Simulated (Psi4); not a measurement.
# SiHF (SMILES F[SiH]) at wB97M-V/def2-TZVPPD

Aim: the vertical ionisation energy of SiHF at wB97M-V/def2-TZVPPD, from 2 runs. 

The results are computed with Psi4 1.11.

### Step 1. Starting point

SiHF has 3 atoms, charge 0, and is taken as a singlet. As SMILES, `F[SiH]`. Geometry: relaxed at PBE0-D4/def2-TZVP.

Bond lengths: F1–Si2 1.612 Å, Si2–H3 1.541 Å. Angles: F1–Si2–H3 96.3°.

### Step 2. The energy at wB97M-V/def2-TZVPPD

The input, run.py:

```python
import psi4

psi4.set_memory('2200 MB')
psi4.set_num_threads(1)
psi4.set_output_file('output.dat', False)

m = psi4.geometry("""
F     -2.06017942     0.04610932    -1.13818204
Si     0.35300084     1.18939362     0.32843440
H      1.68639159    -1.35795719     0.78480326
units bohr
symmetry c1
""")

psi4.set_options(dict(puream=True, e_convergence=1e-09, d_convergence=1e-08, scf_type='pk', dft_radial_points=99, dft_spherical_points=590))

energy_value = psi4.energy("wb97m-v/def2-TZVPPD")
print(f'wb97m-v/def2-TZVPPD energy: {energy_value:.10f} Eh')
```

Command:

```bash
$ python run.py
```

output.dat:

```text
[...]
  Running in c1 symmetry.
[...]
  Nuclear repulsion =   48.194575458699951
[...]
  Multiplicity = 1
[...]
  Nalpha       = 12
  Nbeta        = 12
[...]
    Number of basis functions: 105
[...]
   @RKS iter   1:  -389.89937688920179   -5.97558e-01   3.86004e-03 DIIS/ADIIS
[...]
   @RKS iter  11:  -389.94565835559132   -3.58114e-12   2.06133e-09 DIIS
[...]
    Orbital Energies [Eh]
    ---------------------
    Doubly Occupied:
       1A    -66.458204     2A    -24.905397     3A     -5.485679
       4A     -3.803127     5A     -3.798861     6A     -3.794264
       7A     -1.327817     8A     -0.661627     9A     -0.567835
      10A     -0.561550    11A     -0.508687    12A     -0.334896
[...]
  @RKS Final Energy:  -389.94565835559132
   => Energetics <=
    Nuclear Repulsion Energy =             48.1945754586999513
    One-Electron Energy =                -636.8907836854853031
    Two-Electron Energy =                 222.5674382648479366
    DFT Exchange-Correlation Energy =     -23.9185247649099217
    Empirical Dispersion Energy =           0.0000000000000000
    VV10 Nonlocal Energy =                  0.1016363712559339
    Total Energy =                       -389.9456583555913198
[...]
 Multipole Moments:
 ------------------------------------------------------------------------------------
     Multipole            Electronic (a.u.)      Nuclear  (a.u.)        Total (a.u.)
 ------------------------------------------------------------------------------------
 L = 1.  Multiply by 2.5417464519 to convert [e a0] to [Debye]
 Dipole X            :         -1.7266423            2.1060013            0.3793590
 Dipole Y            :          0.8015946           -0.6919729            0.1096216
 Dipole Z            :         -0.0000000            0.0000000           -0.0000000
 Magnitude           :                                                    0.3948799
[...]
```

On the terminal:

```text
wb97m-v/def2-TZVPPD energy: -389.9456583556 Eh
```

It took 29 s on 1 thread of Intel Xeon 6975P-C (Granite Rapids), shared host; peak memory 1.1 GiB.

### Step 3. The doublet cation, same level

The input, fhsi.inp:

```
memory 2200 MB

molecule {
  1 2
  F     -1.090200     0.024400    -0.602300
  Si     0.186800     0.629400     0.173800
  H      0.892400    -0.718600     0.415300
  symmetry c1
  no_reorient
  no_com
}

set reference uks
set puream true
set e_convergence 1e-09
set d_convergence 1e-08
set scf_type pk
set dft_radial_points 99
set dft_spherical_points 590
set maxiter 100

e_tot = energy('wb97m-v/def2-TZVPPD')
```

Command:

```bash
$ psi4 -i fhsi.inp -o fhsi.out -n 1
```

fhsi.out:

```text
[...]
  Running in c1 symmetry.
[...]
  Nuclear repulsion =   48.194575348987868
[...]
  Multiplicity = 2
[...]
  Nalpha       = 12
  Nbeta        = 11
[...]
    Number of basis functions: 105
[...]
   @UKS iter   1:  -389.52636979335301   -2.24552e-01   3.74251e-03 DIIS/ADIIS
[...]
   @UKS iter  13:  -389.59089091129908   -3.63798e-12   3.14514e-09 DIIS
[...]
   @S^2 Observed:                7.556557075E-01
[...]
    Orbital Energies [Eh]
    ---------------------
    Alpha Occupied:
       1A    -66.812060     2A    -25.183392     3A     -5.833594
       4A     -4.150630     5A     -4.148028     6A     -4.144221
       7A     -1.596712     8A     -0.947009     9A     -0.844884
      10A     -0.822306    11A     -0.802975    12A     -0.662517
    Alpha Virtual:
      13A     -0.298830    14A     -0.201514    15A     -0.136453
      16A     -0.117400    17A     -0.079247    18A     -0.057811
      19A     -0.043985    20A     -0.040772    21A     -0.037958
      22A     -0.026932    23A     -0.002813    24A      0.019632
      25A      0.052216    26A      0.082624    27A      0.088053
[...]
  @UKS Final Energy:  -389.59089091129908
   => Energetics <=
    Nuclear Repulsion Energy =             48.1945753489878683
    One-Electron Energy =                -629.5518780052713055
    Two-Electron Energy =                 215.4344871130468277
    DFT Exchange-Correlation Energy =     -23.7665851632616736
    Empirical Dispersion Energy =           0.0000000000000000
    VV10 Nonlocal Energy =                  0.0985097951991651
    Total Energy =                       -389.5908909112990841
[...]
 Multipole Moments:
 ------------------------------------------------------------------------------------
     Multipole            Electronic (a.u.)      Nuclear  (a.u.)        Total (a.u.)
 ------------------------------------------------------------------------------------
 L = 1.  Multiply by 2.5417464519 to convert [e a0] to [Debye]
 Dipole X            :         12.7311828          -11.9132114            0.8179713
 Dipole Y            :        -14.4985732           15.7085374            1.2099642
 Dipole Z            :          5.4495356           -4.8607535            0.5887821
 Magnitude           :                                                    1.5747237
[...]
```

It took 41 s on 1 thread of Intel Xeon 6975P-C (Granite Rapids), shared host; peak memory 1.1 GiB.

### Step 4. Outcome

At wB97M-V/def2-TZVPPD:

| quantity | value |
| --- | --- |
| singlet SiHF: total energy | -389.94566 Eh |
| singlet SiHF: dipole moment | 1.00 D |
| singlet SiHF: HOMO energy | -9.11 eV |
| singlet SiHF: LUMO energy | -0.66 eV |
| singlet SiHF: HOMO–LUMO gap | 8.45 eV |
| doublet cation: total energy | -389.59089 Eh |
| doublet cation: HOMO energy (highest over α and β) | -18.03 eV |
| doublet cation: LUMO energy (lowest over α and β) | -10.18 eV |
| doublet cation: ⟨S²⟩ | 0.756 |
| vertical ionisation energy (to the doublet cation) | 9.654 eV |

What this shows: Removing an electron at fixed nuclei costs 9.65 eV (931 kJ/mol). −ε(HOMO) before ionisation, 9.11 eV, is 0.54 eV below this ionisation energy.
